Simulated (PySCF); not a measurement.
Calibrating a computed proton affinity (−ΔH)

Level of theory: ωB97X-D3(BJ)/def2-TZVP single points in PySCF, grid level 2; every species was optimised with PBE0-D3(BJ)/def2-SVP. Zero-point and thermal terms (298.15 K, 1 bar) come from unscaled PBE0-D3(BJ)/def2-SVP harmonic frequencies, with soft modes damped to free rotors in the entropy.

```csv
molecule,computed / kJ/mol,measured / kJ/mol
`C=O` (CH2O),720,713
"ethyl formate, `CCOC=O` (C3H6O2)",806,799
`CCC(=O)O` (C3H6O2),815,797
"1-methoxypropane, `CCCOC` (C4H10O)",823,?
"tetrahydrofuran, `C1CCOC1` (C4H8O)",837,822
"methoxyethene, `C=COC` (C3H6O)",865,859
```

Question: Fit a straight line to the complete rows and predict the measured value of 1-methoxypropane, `CCCOC` (C4H10O).

Answer: measured = 5.8 + 0.9797·computed (5 points, rms 5 kJ/mol, correlation 0.995). At 823 this gives 812 kJ/mol; the measured value is 815 kJ/mol, so the fit is off by 3.

Measured values: NIST Chemistry WebBook, evaluated or the median of agreeing entries.

(1-methoxypropane) Structures, frequencies and single points took 9.3 min of wall time on 1 thread of Arm Neoverse V2 (shared host), launched as `OMP_NUM_THREADS=1 python redox_run.py task.json out`.
